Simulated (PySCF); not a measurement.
# Frontier orbitals and the lowest excitations

Compound: C₃H₇N.
Z-matrix (Å and degrees, GFN2-xTB geometry), rows numbered from 1:
```
C 
C   1  1.3191
C   2  1.4977  1  124.58
N   3  1.4582  2  109.61  1  -132.97
H   1  1.0767  2  122.04  3  -179.74
H   1  1.0785  2  121.83  3    -0.42
H   2  1.0808  1  121.16  3  -179.04
H   3  1.0968  2  108.90  1   110.38
H   3  1.1034  2  109.61  1    -7.50
H   4  1.0141  3  110.46  2  -178.89
H   4  1.0150  3  110.02  2    62.08
```

Theory: TDDFT PBE0/def2-SVPD, vertical, gas phase, core orbitals frozen in the response in PySCF.

Kohn–Sham orbitals with the atoms that hold most of them (Löwdin shares over 4%, at most four atoms; ? is withheld):

```csv
orbital,ε (eV),atoms
HOMO-3,-10.76,"C2 21%, C3 20%, C1 14%, N4 14%"
HOMO-2,-9.66,"C2 23%, C1 19%, C3 18%, H7 9%"
HOMO-1,-7.68,"C1 36%, C2 34%, N4 9%, C3 7%"
HOMO,?,?
LUMO,0.22,?
LUMO+1,1.01,"C3 20%, C1 16%, H9 13%, C2 10%"
LUMO+2,1.54,"C1 28%, H5 17%, H10 11%, H6 9%"
```

**Question.** Give the leading atoms of the HOMO.

**Answer.** N4 (bonded to C and 2 H) 58%; C3 (bonded to C, N and 2 H) 13%; H9 (bonded to C) 6%; H11 (bonded to N) 5%. By element: nitrogen 58%, carbon 13% or more, hydrogen 12% or more.

**Question.** Give the leading atoms of the LUMO.

**Answer.** C1 (bonded to C and 2 H) 32%; C2 (bonded to 2 C and H) 30%; C3 (bonded to C, N and 2 H) 7%; H6 (bonded to C) 6%. By element: carbon 69%, hydrogen 6% or more.

**Question.** What is the HOMO energy, and the HOMO–LUMO gap?

**Answer.** ε(HOMO) = -6.97 eV; the gap is 7.19 eV (0.2641 hartree).

**Question.** How does S1 compare with the orbital gap of 7.19 eV?

**Answer.** S1 is at 5.92 eV (f = 0.017), 1.27 eV below the gap, made of HOMO→LUMO (95%). 

**Question.** One configuration dominates each of S1 and S2. Which, and how do the shares of the two leading atoms of either orbital change from the occupied to the empty one?

**Answer.** 
- S1 (5.92 eV, f 0.017), HOMO→LUMO (95%): N4 58% → at most 6%, C3 13% → 7%, C1 at most 6% → 32%, C2 at most 6% → 30%
- S2 (6.63 eV, f 0.0096), HOMO→LUMO+1 (89%): N4 58% → at most 10%, C3 13% → 20%, C1 at most 6% → 16%

One conformer stands for the species.

Timing: the TDDFT PBE0/def2-SVPD run behind this (11 atoms in its input) took 13 s of wall time on one thread (processor not recorded).
